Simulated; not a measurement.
## How the smallest direct gap on the k points sampled of 1T (CdI2-type) PtSe2 moves with the method

No measured value is used here.

```json
[
 {"level (code)": "BLYP", "value (eV)": "1.41", "cell (Å³/atom)": "40.70"},
 {"level (code)": "PBE+SOC", "value (eV)": "0.96", "cell (Å³/atom)": "26.28"},
 {"level (code)": "revPBE", "value (eV)": "1.50", "cell (Å³/atom)": "35.50"},
 {"level (code)": "RPBE", "value (eV)": "1.43", "cell (Å³/atom)": "32.43"},
 {"level (code)": "r²SCAN+SOC", "value (eV)": "0.87", "cell (Å³/atom)": "23.30"},
 {"level (code)": "r²SCAN-D4", "value (eV)": "?", "cell (Å³/atom)": "21.59"},
 {"level (code)": "B3LYP (VWN-RPA form)", "value (eV)": "2.46", "cell (Å³/atom)": "37.07"},
 {"level (code)": "HSE06", "value (eV)": "?", "cell (Å³/atom)": "25.85"},
 {"level (code)": "PBE0", "value (eV)": "2.47", "cell (Å³/atom)": "26.01"},
 {"level (code)": "r²SCAN0", "value (eV)": "2.38", "cell (Å³/atom)": "23.61"},
 {"level (code)": "r²SCANh", "value (eV)": "?", "cell (Å³/atom)": "23.45"}
]
```

What belongs in the gaps?


- r²SCAN-D4, value (eV): 0.56
- HSE06, value (eV): 1.81
- r²SCANh, value (eV): 1.59

At these levels the smallest gap is indirect and lower: BLYP 1.28, PBE+SOC 0.78, revPBE 1.34, RPBE 1.26, r²SCAN+SOC 0.63, r²SCAN-D4 0.13, B3LYP (VWN-RPA form) 2.25, HSE06 1.50, PBE0 2.16, r²SCAN0 2.01, r²SCANh 1.24 eV. Computed values are for a static lattice. Levels without +SOC have no spin–orbit coupling; where heavier elements are present it shifts gaps, mostly down, and can invert bands.  BLYP, PBE+SOC, revPBE, RPBE, r²SCAN+SOC, B3LYP (VWN-RPA form), HSE06, PBE0, r²SCAN0, r²SCANh: the cell comes from a level without a dispersion term, which matters for the spacing of layers, chains or molecules. At all of these levels the relaxed cell lies over 5 % above the published volume, where the minimum can be shallow. The layers then sit too far apart, which opens the gap: bulk PtSe2 at its real layer spacing is a semimetal, while a single layer is a semiconductor. Each level is taken at its own relaxed cell. Cutoffs and k meshes differ between the levels. The program's density-functional and Hartree–Fock values are scalar-relativistic unless marked +SOC, with PAW data made under PBE.
